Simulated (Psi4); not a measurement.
**PH3 (phosphine): OMP2/aug-cc-pVTZ (density fitting for correlation)**

What is the energy change on altering one bond length of PH3 (phosphine) at OMP2/aug-cc-pVTZ (density fitting for correlation)? 

Program for the calculation: Psi4 1.11.

**1. The molecule**

PH3: 4 atoms, total charge 0, spin state singlet. SMILES: `P`. The shape is that of a PBE0-D4/def2-TZVP optimisation.

Bond lengths: P1–H2 1.420 Å, P1–H3 1.420 Å, P1–H4 1.420 Å. Angles: H2–P1–H3 93.1°, H2–P1–H4 93.1°, H3–P1–H4 93.1°.

**2. A single-point energy at OMP2/aug-cc-pVTZ (density fitting for correlation)**

Input file h3p.json:

```json
{
  "schema_name": "qcschema_input",
  "schema_version": 1,
  "molecule": {
    "schema_name": "qcschema_molecule",
    "schema_version": 2,
    "symbols": ["P", "H", "H", "H"],
    "geometry": [0.65384524, -0.61699558, -0.62890085, 1.19222821, -0.06425069, 1.94074873, -1.90011962, -1.25288842, -0.10809233, 0.05423514, 1.93413469, -1.20356657],
    "molecular_charge": 0,
    "molecular_multiplicity": 1,
    "fix_symmetry": "c1",
    "fix_com": true,
    "fix_orientation": true
  },
  "driver": "energy",
  "model": {
    "method": "omp2",
    "basis": "aug-cc-pVTZ"
  },
  "keywords": {
    "reference": "rhf",
    "puream": true,
    "e_convergence": 1e-09,
    "d_convergence": 1e-08,
    "scf_type": "pk",
    "num_frozen_docc": 5
  }
}
```

The run is started by

```sh
psi4 --qcschema h3p.json -n 1 --memory 1600MB
```

stdout:

```text
[...]
  Running in c1 symmetry.
[...]
  Nuclear repulsion =   17.542621848700300
[...]
  Multiplicity = 1
[...]
  Nalpha       = 9
  Nbeta        = 9
[...]
    Number of basis functions: 119
[...]
   @RHF iter   1:  -342.45260906523481   -3.55621e-01   1.64898e-03 DIIS/ADIIS
[...]
   @RHF iter   9:  -342.48759184715442   -1.13118e-11   3.50781e-09 DIIS
[...]
    Orbital Energies [Eh]
    ---------------------
    Doubly Occupied:
       1A    -79.946652     2A     -7.489283     3A     -5.382675
       4A     -5.382675     5A     -5.381771     6A     -0.854938
       7A     -0.519967     8A     -0.519925     9A     -0.389232
[...]
  @RHF Final Energy:  -342.48759184715442
   => Energetics <=
    Nuclear Repulsion Energy =             17.5426218487002998
    One-Electron Energy =                -508.3261874990191131
    Two-Electron Energy =                 148.2959738031643440
    Total Energy =                       -342.4875918471544765
[...]
 Multipole Moments:
 ------------------------------------------------------------------------------------
     Multipole            Electronic (a.u.)      Nuclear  (a.u.)        Total (a.u.)
 ------------------------------------------------------------------------------------
 L = 1.  Multiply by 2.5417464519 to convert [e a0] to [Debye]
 Dipole X            :         -9.3117216            9.1540223           -0.1576992
 Dipole Y            :          8.7867974           -8.6379381            0.1488592
 Dipole Z            :          8.9560455           -8.8044229            0.1516226
 Magnitude           :                                                    0.2646082
[...]
	Warning: cc_lambda option is changed to TRUE
	For this residual convergence, default PCG convergence is:     1.00e-07
[...]
	DF-MP2 Total Energy (a.u.)         :  -342.66116572361204
[...]
	DF-MP2 Total Energy (a.u.)         :  -342.66303643498918
[...]
	DF-OMP2 Total Energy (a.u.)        :  -342.66303643498344
[...]
```

The result, in JSON:

```text
{
 "driver": "energy",
 "model": {
  "method": "omp2",
  "basis": "aug-cc-pVTZ"
 },
 "success": true,
 "return_result": -342.66303643498344,
 "properties": {
  "calcinfo_nbasis": 119,
  "calcinfo_nmo": 119,
  "calcinfo_nalpha": 9,
  "calcinfo_nbeta": 9,
  "calcinfo_natom": 4,
  "nuclear_repulsion_energy": 17.5426218487003,
  "return_energy": -342.66303643498344,
  "scf_one_electron_energy": -508.3261874990191,
  "scf_two_electron_energy": 148.29597380316434,
  "scf_dipole_moment": [-0.1576992341507193, 0.1488592317945443, 0.151622562073646],
  "scf_total_energy": -342.4875918471544,
  "scf_iterations": 9,
  "mp2_singles_energy": 0.0,
  "mp2_doubles_energy": -0.17357387645761807,
  "mp2_correlation_energy": -0.173573876457624,
  "mp2_total_energy": -342.66116572361204
 }
}
```

Wall time 20 s (1 thread of AMD EPYC 7B13 (Zen 3), shared host); peak memory 0.76 GiB.

**3. The distorted shape, same level**

Input file input.in:

```
memory 1600 MB

molecule system {
  0 1
  P      0.504648    -1.001493    -0.180752
  H      0.789548    -0.708993     1.179048
  H     -0.846852    -1.337993     0.094848
  H      0.028700     1.023500    -0.636900
  symmetry c1
  no_reorient
  no_com
}

set {
  puream          true
  e_convergence   1e-09
  d_convergence   1e-08
  scf_type        pk
  num_frozen_docc 5
}

e, wfn = energy('omp2/aug-cc-pVTZ', return_wfn=True)
```

The run is started by

```sh
psi4 -i input.in -o input.out -n 1
```

input.out:

```text
[...]
  Running in c1 symmetry.
[...]
  Nuclear repulsion =   15.569137306333706
[...]
  Multiplicity = 1
[...]
  Nalpha       = 9
  Nbeta        = 9
[...]
    Number of basis functions: 119
[...]
   @RHF iter   1:  -342.35385127999166   -5.04027e-01   1.73418e-03 DIIS/ADIIS
[...]
   @RHF iter  10:  -342.40268299860952   -4.83169e-11   7.60733e-09 DIIS
[...]
    Orbital Energies [Eh]
    ---------------------
    Doubly Occupied:
       1A    -79.993689     2A     -7.530167     3A     -5.422661
       4A     -5.422514     5A     -5.421750     6A     -0.838574
       7A     -0.536046     8A     -0.443746     9A     -0.375984
[...]
  @RHF Final Energy:  -342.40268299860952
   => Energetics <=
    Nuclear Repulsion Energy =             15.5691373063337064
    One-Electron Energy =                -503.9733776289995717
    Two-Electron Energy =                 146.0015573240563640
    Total Energy =                       -342.4026829986095208
[...]
 Multipole Moments:
 ------------------------------------------------------------------------------------
     Multipole            Electronic (a.u.)      Nuclear  (a.u.)        Total (a.u.)
 ------------------------------------------------------------------------------------
 L = 1.  Multiply by 2.5417464519 to convert [e a0] to [Debye]
 Dipole X            :        -14.3244791           14.2506439           -0.0738352
 Dipole Y            :         29.9899557          -30.3223205           -0.3323648
 Dipole Z            :          4.2240320           -3.9198287            0.3042034
 Magnitude           :                                                    0.4565717
[...]
	Warning: cc_lambda option is changed to TRUE
	For this residual convergence, default PCG convergence is:     1.00e-07
[...]
	DF-MP2 Total Energy (a.u.)         :  -342.58189029970413
[...]
	DF-MP2 Total Energy (a.u.)         :  -342.58502092975999
[...]
	DF-OMP2 Total Energy (a.u.)        :  -342.58502092976613
[...]
```

Wall time 24 s (1 thread of AMD EPYC 7B13 (Zen 3), shared host); peak memory 0.76 GiB.

**4. What came out**

Level: OMP2/aug-cc-pVTZ (density fitting for correlation), 5 core orbitals frozen.

| quantity | value |
| --- | --- |
| first shape: total energy | -342.66304 Eh |
| first shape: HOMO energy (Hartree–Fock orbitals) | -10.59 eV |
| first shape: LUMO energy (Hartree–Fock orbitals) | 0.80 eV |
| first shape: HOMO–LUMO gap (Hartree–Fock orbitals) | 11.39 eV |
| first shape: correlation energy (5 core orbitals frozen) | -175.4 mEh |
| distorted shape: total energy | -342.58502 Eh |
| distorted shape: HOMO energy (Hartree–Fock orbitals) | -10.23 eV |
| distorted shape: LUMO energy (Hartree–Fock orbitals) | 0.43 eV |
| distorted shape: HOMO–LUMO gap (Hartree–Fock orbitals) | 10.66 eV |
| distorted shape: correlation energy (5 core orbitals frozen) | -182.3 mEh |
| energy change with the P1–H4 bond stretched from 1.420 to 2.130 Å | 2.123 eV |

What this shows: With the P1–H4 bond stretched from 1.420 to 2.130 Å the energy rises by 2.12 eV (49 kcal/mol). The first shape isn't relaxed at this level, so the change isn't measured from a minimum.
